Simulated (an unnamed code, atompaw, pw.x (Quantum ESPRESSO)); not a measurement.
**From atom to crystal: PAW (atompaw) potential for aluminium**

* Element: Al (Z = 13)
* Generator: atompaw 4.2.0.5
* Type: PAW
* Functional: PBEsol
* Relativity: scalar-relativistic
* Frozen core: [Ne]
* Valence charge: 3
* Reference configuration: 3s2 3p1
* Partial waves: 3s (bound): rc 2.40 bohr; 3s channel at 0.05 Ry: rc 2.40 bohr; 3p (bound): rc 2.05 bohr; 3p channel at 0.3 Ry: rc 2.05 bohr; 3d channel at -0.2 Ry: rc 1.75 bohr
* Local potential: bessel scheme, radius 2.40 bohr
* Core correction: smooth core density matched at 2.15 bohr
* Augmentation charge: sinc compensation charge, radius 2.20 bohr; PAW radius 2.40 bohr; waves and projectors: custom polynom vanderbiltortho

Crystal test: bcc Al in pw.x 7.5, no spin, 14³ k-points, Fermi–Dirac smearing 0.01 Ry, cutoffs 40/400 Ry. The reference is all-electron LAPW (unnamed code) with the same functional, mesh and smearing; V0 and B0 come from Birch–Murnaghan fits to the pressures at five volumes. Errors are pseudo minus all-electron; Δ is the rms difference of the E(V) curves that follow from these fits, minima aligned, over ±6 % about the mean V0. Mesh and smearing are coarse, so the numbers serve the comparison and aren't converged zero-temperature values; the lattice is a test structure that the element need not adopt.

```csv
V (Å³/atom),P all-electron (GPa),P pseudo (GPa)
15.746,4.37,4.92
16.161,2.13,2.62
16.575,0.16,0.60
16.989,-1.55,-1.16
17.404,-3.06,-2.71
```

All-electron: a0 = 3.215 Å (V0 = 16.61 Å³/atom), B0 = 72.6 GPa.

Pseudopotential: mean pressure error (GPa): +0.45; a0 (Å): 3.221; a0 error (%): +0.20; B0 error (%): +0.2; Δ (meV/atom): 1.6.

Task: At the middle volume, how do free energy and pressure move when the wave cutoff is lowered (ecutrho held at 400 Ry)?

Result:

```
cutoff (Ry)  shift of F (meV/atom)  shift of P (GPa)
         18                   +4.0             -0.08
         24                   +0.7             -0.01
         32                   +0.1             -0.01
```

Input at the middle volume:

```
&control
  calculation='scf', prefix='x', pseudo_dir='./', outdir='./tmp', tstress=.true., disk_io='low'
/
&system
  ibrav=0, nat=1, ntyp=1, ecutwfc=40, ecutrho=400, nbnd=8,
  occupations='smearing', smearing='fd', degauss=0.01
/
&electrons
  conv_thr=1e-09, mixing_beta=0.4, electron_maxstep=70
/
ATOMIC_SPECIES
Al 1.0 Al.UPF
CELL_PARAMETERS angstrom
  -1.60619344 1.60619344 1.60619344
  1.60619344 -1.60619344 1.60619344
  1.60619344 1.60619344 -1.60619344
ATOMIC_POSITIONS crystal
Al 0.0000 0.0000 0.0000
K_POINTS automatic
14 14 14 0 0 0
```

```bash
pw.x < Al.scf.in > Al.scf.out
```

Lines of the output:

```
Message from routine setup:
     using ibrav=0 with symmetry is DISCOURAGED, use correct ibrav instead
     lattice parameter (alat)  =       5.2572  a.u.
     unit-cell volume          =     111.8536 (a.u.)^3
     number of electrons       =         3.00
     number of Kohn-Sham states=            8
     kinetic-energy cutoff     =      40.0000  Ry
     charge density cutoff     =     400.0000  Ry
     scf convergence threshold =      1.0E-09
     Exchange-correlation= SLA PW PSX PSC
     number of k points=   104  Fermi-Dirac smearing, width (Ry)=  0.0100
     iteration #  1     ecut=    40.00 Ry     beta= 0.40
     total energy              =     -38.50907826 Ry
     estimated scf accuracy    <       0.00517814 Ry
     iteration #  2     ecut=    40.00 Ry     beta= 0.40
     total energy              =     -38.50855932 Ry
     estimated scf accuracy    <       0.00172774 Ry
     iteration #  3     ecut=    40.00 Ry     beta= 0.40
     total energy              =     -38.50858722 Ry
     estimated scf accuracy    <       0.00000114 Ry
     iteration #  4     ecut=    40.00 Ry     beta= 0.40
     total energy              =     -38.50858735 Ry
     estimated scf accuracy    <       0.00000005 Ry
     iteration #  5     ecut=    40.00 Ry     beta= 0.40
     the Fermi energy is     7.8322 ev
!    total energy              =     -38.50858735 Ry
     estimated scf accuracy    <          1.6E-10 Ry
     smearing contrib. (-TS)   =      -0.00173595 Ry
     The total energy is F=E-TS. E is the sum of the following terms:
     one-electron contribution =       3.16819299 Ry
     hartree contribution      =       0.00397118 Ry
     xc contribution           =      -1.69963230 Ry
     ewald contribution        =      -5.39542568 Ry
     one-center paw contrib.   =     -34.58395759 Ry
     convergence has been achieved in   5 iterations
          total   stress  (Ry/bohr**3)                   (kbar)     P=        6.05
```

The run at the middle volume (104 k-points, 5 iterations) took about 4.3 s on one core of a shared host (Intel(R) Xeon(R) 6975P-C, 192 threads, 378 GiB, load 100).
